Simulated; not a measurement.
H2O, singlet along the distance O1-H2

Starting geometry (PBE0/def2-TZVP stationary point for this spin, not checked as a minimum):

```xyz
3

O     0.0000   -0.0653    0.0000
H     0.0000    0.5184   -0.7615
H     0.0000    0.5184    0.7615
```

From there H2 moves along the line of the two atoms named below, all else staying in place; atoms are numbered as listed. Energies are in kJ/mol, counted from the starting geometry at the same level.

Basis 6-31G. Correlated methods freeze the noble-gas cores. Prefix R: restricted or restricted open-shell reference; prefix U: unrestricted. Active spaces: valence = (8e, 6o) chosen from the atoms' valence shells.

Unrestricted rows (U) aren't spin-pure: their determinants' ⟨S²⟩ exceeds S(S+1) by up to 1.00, so they mix in states of higher spin. Runs in a small pair space aren't shown, since their orbitals change along the scan.

Full CI is exact within this basis and frozen core; it isn't the basis-set limit. The frozen core follows each run's orbitals, which can shift R against U totals by a few meV.

| distance O1-H2 (Å) | full CI | unpaired electrons (full CI) | error RHF | error UHF | error RMP2 | error RCCSD | error BCCD(T) | error NEVPT4(SD) (valence space) |
| --- | --- | --- | --- | --- | --- | --- | --- | --- |
| 0.765 | 180.8 | 0.01 | -25.0 | -25.0 | -0.8 | -0.9 | -0.3 | -0.1 |
| 0.884 | 25.3 | 0.01 | -9.8 | -9.8 | -0.5 | -0.4 | -0.1 | 0.0 |
| 0.960 | 0.0 | 0.02 | 0.0 | 0.0 | 0.0 | 0.0 | 0.0 | 0.0 |
| 1.055 | 9.4 | 0.02 | 12.6 | 12.6 | 1.3 | 0.6 | 0.2 | 0.0 |
| 1.181 | 56.3 | 0.03 | 30.1 | 30.1 | 4.3 | 1.6 | 0.4 | 0.0 |
| 1.304 | 115.6 | 0.05 | 49.0 | 49.0 | 9.1 | 2.9 | 0.7 | 0.1 |
| 1.551 | 230.3 | 0.16 | 95.4 | 42.9 | 25.1 | 6.3 | 1.2 | 0.4 |
| 1.745 | 300.2 | 0.37 | 141.4 | 1.2 | 44.1 | 10.0* | 1.2* | 0.6 |
| 2.065 | 371.2 | 0.97 | 232.2 | -54.8 | 81.9 | 16.8* | -0.9* | 0.6 |
| 2.626 | 412.7 | 1.77 | 391.2 | -91.4 | 120.0 | 25.1* | -11.6* | 0.4 |
| 3.309 | 420.6 | 1.99 | 526.4 | -98.5 | 62.9 | 28.0* | -24.3* | 0.4 |

An asterisk marks runs whose energy the program itself flagged as in doubt.

Unpaired electrons are Σ n²(2−n)² over natural occupations. Errors are those of relative energies. In total energy the starting point itself misses full CI by: RHF 357.4, UHF 357.4, RMP2 21.5, RCCSD 4.0, BCCD(T) 1.4, NEVPT4(SD) (valence space) 4.9 kJ/mol.

Spread of the error over the points with a reference, to 3.309 Å (largest less smallest): NEVPT4(SD) (valence space) 0.6, BCCD(T) 25.5, RCCSD 28.8, RMP2 120.7, UHF 147.5, RHF 551.4 kJ/mol.

Going outwards, the relative energy of UHF first misses by more than 4.2 kJ/mol (1 kcal/mol) at 1.055 Å.

Going outwards, the relative energy of RCCSD first misses by more than 4.2 kJ/mol (1 kcal/mol) at 1.551 Å.

Going outwards, the relative energy of BCCD(T) first misses by more than 4.2 kJ/mol (1 kcal/mol) at 2.626 Å.

RHF keeps both spins in the same orbitals, so it can't give open-shell fragments and ends 526.4 kJ/mol too high at 3.309 Å. BCCD(T) turns over: its perturbative term grows as the gap closes, and it ends 24.3 kJ/mol too low at 3.309 Å.

Time and hardware: 262 timed runs behind this (inputs of 3 atoms) took 0.06 to 31 s of wall time each (median 0.36 s), on one thread of Intel Xeon Platinum 8488C. For example: PBE/6-31G (11 runs), 0.15 to 1.2 s each; PBE0/6-31G (16 runs), 0.12 to 1.3 s each; BCCD(T)/6-31G (11 runs), 0.15 to 0.48 s each. Launch command: `dft run in.yaml --threads 1 --pin off --events-out ev --progress --plain --max-ram 2393MiB`. The times give a sense of scale, and aren't a controlled comparison. The hosts were shared, so the times are rough. The program was a development build.
